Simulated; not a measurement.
Input (RI-MP2/cc-pV(T+d)Z): A basis named .json is the Basis Set Exchange file of that set.

Input:
```yaml
crystal:
  periodic: [false, false, false]
  atoms:
    - {symbol: C, position_ang: [-0.11694774, 1.03088931, -0.00007554]}
    - {symbol: C, position_ang: [1.22198947, 1.09440150, 0.02281699]}
    - {symbol: Cl, position_ang: [-0.60067191, -0.88892025, -0.01186726]}
    - {symbol: H, position_ang: [1.92742678, 0.26300953, 0.03327278]}
    - {symbol: H, position_ang: [1.65374524, 2.09688986, 0.03202189]}
basis:
  gaussian:
    orbitals: cc-pV_T+d_Z.json
    fitting: {mean_field: def2-universal-jkfit, correlation: cc-pVTZ-RIFIT.json}
total_charge: -1
magnetization: {spin_polarized: false}
correlation: {method: mp2, electrons: outside_noble_gas}
```

Output:

```
Functional definition: HF
integrals: 0.05 GiB planned
314 factors; integrals over basis functions are off by at most 1.4e0 eV
344 factors; integrals over basis functions are off by at most 7.9e-1 eV
mean field: 0.21 GiB planned
mean field evaluation 1: about -14594.1214 eV, gradient 1.9e1 eV
mean field evaluation 2: about -14595.1604 eV, gradient 8.2e0 eV
mean field evaluation 4: about -14595.3638 eV, gradient 7.3e-1 eV
mean field evaluation 8: about -14595.3661 eV, gradient 1.4e-6 eV
mean field -14595.36612584 eV, -536.3698120301 hartree, gradient 1.4e-6 eV, S^2 0.000000; 0 other end points of the search recorded, 0 dependent functions left out
7 core orbitals not correlated
reference -14595.36612584 eV, -536.3698120301 hartree; 9, 9 occupied and 111, 111 virtual orbitals, 344 factors
second order -14.06170915 eV of doubles, -0.00000000 eV of singles
Total energy: -14609.42783499 eV, -536.8865703101 hartree
```
